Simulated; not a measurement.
# Reading a saddle point

A first-order saddle point of C₂H₂F₄, singlet, PBE0-D4/def2-TZVP, with one imaginary mode of 1897i cm⁻¹:

```tsv
atom	x (Å)	y (Å)	z (Å)
F1	-1.6226	-0.4815	0.5616
C2	0.1180	-0.6543	-0.3121
H3	-0.3877	-0.9440	-1.2253
F4	0.6230	-1.6034	0.3956
C5	0.3737	0.6977	0.0492
F6	1.3856	0.9286	0.8874
F7	0.3641	1.5871	-0.9534
H8	-0.8541	0.4698	0.5971
```

Program: an electronic-structure code. Basis: def2-TZVPP and def2-QZVPP. Cores are frozen in the correlated methods. Extrapolation: Hartree–Fock as exp(−7.88 √X), correlation as X^−2.97.

Which contacts change along the imaginary mode, and what lies on either side? (A judgement: the text doesn't fix the answer.)

The calculation gives: The step is C₂H₂F₄ (FC(F)C(F)F) → C₂HF₃ (FC=C(F)F) + HF, with the molecules in contact on both sides. Shortening one way: F1–H8; lengthening the same way: F1–C2, C5–H8.
```csv
pair,one side (Å),saddle (Å),other side (Å)
F1–H8,2.63,1.22,0.93
F1–C2,1.35,1.96,3.12
C5–H8,1.09,1.36,2.40
```

Which side is lower, and how far does the saddle lie above each? (To be estimated.)

The calculation gives: The side with F1–C2, C5–H8 short is lower by 28.68 kcal/mol; the saddle lies 86.49 kcal/mol above it and 57.81 kcal/mol above the other (CCSD(T) at an estimated basis limit (MP2 extrapolated from triple and quadruple zeta, plus CCSD(T) − MP2 in triple zeta); electronic energies).

The T1 diagnostic stays at or below 0.020.

For scale, one of the runs: CCSD(T)/def2-TZVPP, 214 basis functions, launched by `dft run in.yaml --threads 4 --pin off --events-out ev --progress --plain --max-ram 9574MiB`. Hardware: 4 CPU threads of an Arm Neoverse V1, shared host. Wall time 2.8 min; peak host memory 3.7 GiB.
